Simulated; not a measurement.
C3H5FO can be A, `CC1(F)CO1`, or B, `C=C(F)OC`.

Computed with an electronic-structure code on PBE0-D4/def2-TZVP structures; ΔE is electronic, products minus reactants. CCSD(T)/CBS is the MP2 limit (def2-TZVPP, def2-QZVPP) plus CCSD(T) − MP2 in def2-TZVPP, frozen cores. DFT in def2-TZVPP. B3LYP here is the variant with VWN-RPA as its local correlation; programs differ in this. Each species was taken in one conformer, which may not be the lowest.

Task: Which isomer does CCSD(T)/CBS put lower? Give the gap. (An estimate is asked.)

Result: Computed: A, by 2.2 kcal/mol.

Task: Give E(B) − E(A) in kcal/mol with CCSD/def2-TZVPP, B3LYP-D4, MP2/def2-TZVPP, BLYP-D4, B2PLYP, PBE-D4, CCSD(T)/def2-TZVPP. (Estimate.)

Result: Computed: CCSD/def2-TZVPP 2.1, B3LYP-D4 -1.0, MP2/def2-TZVPP 4.1, BLYP-D4 -2.1, B2PLYP 0.5, PBE-D4 2.8, CCSD(T)/def2-TZVPP 2.1. The order is the other way round with B3LYP-D4, BLYP-D4.

Task: Does the order hold for the free energy at 298.15 K (harmonic terms from PBE0-D4)? (Estimate.)

Result: The calculation gave: Yes: G(B) − G(A) = +1.0 kcal/mol, for one conformer each.

Largest T1 diagnostic: 0.012.

From r2SCAN to r2SCAN0 (25 % exact exchange), in def2-TZVPP and without D4, E(B) − E(A) moves by +0.8 kcal/mol. Leaving LDA and LC-ωPBE aside and taking each functional with its dispersion term where it has one, the values, not all of them listed here, spread over 6.7 kcal/mol, from BLYP-D4 to PBE-QIDH.

Wall-clock times of runs on species here (10 atoms): BLYP-D4/def2-TZVPP single point (2 runs), 1.5 s each; PBE0-D4/def2-TZVPP single point (2 runs), 1.9 s each; MP2/def2-QZVPP single point (2 runs), 15 to 16 s each; PBE0-D4/def2-TZVP vibrational analysis (2 runs), 97 to 99 s each. They ran on 4 threads of Arm Neoverse V1 or Intel Xeon Platinum 8259CL. The hosts were shared with other jobs. The program was a development build.
